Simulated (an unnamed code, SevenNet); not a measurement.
How the bulk modulus of chalcopyrite AgAlS2 moves with the method

No measured value is used here.

```csv
level (code),value (GPa),cell (Å³/atom)
SevenNet-l3i5,64.7,21.72
LDA (unnamed code),?,20.06
PBE (unnamed code),63.6,21.66
PBEsol (unnamed code),74.4,20.68
r²SCAN (unnamed code),70.1,21.23
```

**Question.** What belongs in the gaps?

**Answer.** 
- LDA (unnamed code), value (GPa): 82.4

Each level is taken at its own relaxed cell. Cutoffs differ between the levels. The unnamed code's density-functional and Hartree–Fock values are scalar-relativistic unless marked +SOC, with PAW data made under PBE.

Machine-learned potentials (SevenNet-l3i5) are trained on DFT data: a solid inside that data is no test of them.
